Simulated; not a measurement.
A run on `NC1=NC1F` with other settings.

```yaml
crystal:
  periodic: [false, false, false]
  atoms:
    - {symbol: N, position_ang: [-0.086683, 1.397070, -0.349229]}
    - {symbol: C, position_ang: [0.096713, 0.199731, 0.196194]}
    - {symbol: N, position_ang: [0.695823, -0.387042, 1.154531]}
    - {symbol: C, position_ang: [-0.102287, -1.199148, 0.246660]}
    - {symbol: F, position_ang: [0.570909, -2.005659, -0.636237]}
    - {symbol: H, position_ang: [-0.562094, 1.478214, -1.228338]}
    - {symbol: H, position_ang: [0.472837, 2.173143, -0.036617]}
    - {symbol: H, position_ang: [-0.993017, -1.713409, 0.597239]}
basis:
  gaussian: {orbitals: aug-cc-pVTZ}
hamiltonian: {xc: {name: rPW86-PBE}, dispersion: d3bj}
output: {forces: true}
```

```sh
$ dft run in.yaml --threads 2 --pin off --events-out ev --progress --plain --max-ram 4352MiB
```

Shortened log:

```
Functional definition: rPW86-PBE
1202 factors; their error is unknown
mean field evaluation 1: about -7824.4389 eV, gradient 7.8e1 eV
mean field evaluation 2: about -7796.4572 eV, gradient 1.3e2 eV
mean field evaluation 4: about -7835.4513 eV, gradient 2.1e1 eV
mean field evaluation 8: about -7836.3086 eV, gradient 2.5e-1 eV
mean field evaluation 16: about -7836.2596 eV, gradient 7.7e-3 eV
mean field -7836.25962204 eV, -287.9772295025 hartree, gradient 1.0e-5 eV, S^2 0.000000; 0 other end points of the search recorded, 0 dependent functions left out
reference -7836.25975668 eV, -287.9772344503 hartree; 19, 19 occupied and 280, 280 virtual orbitals, 1202 factors
Total energy: -7836.38732145 eV, -287.9819223693 hartree
Atom 0 at    -0.086683     1.397070    -0.349229 Å, force    -0.098503     0.287366    -0.101967 eV/Å
Atom 1 at     0.096713     0.199731     0.196194 Å, force    -0.338830     0.169633    -0.411481 eV/Å
Atom 2 at     0.695823    -0.387042     1.154531 Å, force     0.779617    -0.065333     1.113033 eV/Å
Atom 3 at    -0.102287    -1.199148     0.246660 Å, force    -0.854834     0.087669     0.283734 eV/Å
Atom 4 at     0.570909    -2.005659    -0.636237 Å, force     0.566936    -0.734782    -0.756288 eV/Å
Atom 5 at    -0.562094     1.478214    -1.228338 Å, force    -0.114166     0.061903    -0.216154 eV/Å
Atom 6 at     0.472837     2.173143    -0.036617 Å, force     0.139458     0.246405     0.046577 eV/Å
Atom 7 at    -0.993017    -1.713409     0.597239 Å, force    -0.079677    -0.052861     0.042545 eV/Å
Dipole moment:    -0.411029     0.693072    -0.372454 e Å
```

Run time 14 s (2 threads of an Arm Neoverse V1 on a shared host); peak host memory 0.43 GiB.
